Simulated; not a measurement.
## Sn: one input, then a changed one

The cell was built from the diamond type and relaxed in the same program; it needn't be a known or the stable phase. The listed cell was then made from it by scaling, straining or moving an atom.

First run: DFT, PBE, PAW with the program's default frozen-core files, scalar-relativistic.

Command: `dft run input.yaml --threads 1 --pin off --max-ram 2048MiB --backend cpu --events-out ev --progress --plain --runs-dir out` The run took 3.6 s on 1 thread of Arm Neoverse V1 (shared host), peak memory 0.36 GiB.

```yaml
crystal:
  lattice:
    - [0.0, 3.2942374582, 3.2942374582]
    - [3.2942374582, 0.0, 3.2942374582]
    - [3.2942374582, 3.2942374582, 0.0]
  atoms:
    - { symbol: Sn, position: [0.0, 0.0, 0.0] }
    - { symbol: Sn, position: [0.25, 0.25, 0.25] }
kpoints:
  mp_grid: { grid: [9, 9, 9] }
scf:
  occupations: { method: fermi_dirac, width: 0.05 }
hamiltonian:
  xc: pbe
  pseudopotentials: { kind: paw }
output:
  forces: true
  stress: true
  eigenvalues: true
  efg: { contact_densities: true }
```

Result: converged; pressure 1.18 GPa; no gap on the k mesh; 6 SCF iterations.

Spin–orbit coupling is left out, though it moves levels of the heavy atoms by tenths of an eV or more.

The input is then changed:

```diff
@@ -11,4 +11,5 @@
 scf:
   occupations: { method: fermi_dirac, width: 0.05 }
+  algorithm: direct_min
 hamiltonian:
   xc: pbe
@@ -19,3 +20,9 @@
   eigenvalues: true
   efg: { contact_densities: true }
+  write_density: true
+  write_potential: true
+  elf: true
+  volumetric_format: npy
+basis:
+  ecutwfc: "250 eV"
```

What does the second run give?

It converged; energy at zero smearing +554.3 meV/atom from the first run; pressure 1.85 GPa; no gap on the k mesh; 6 SCF iterations.
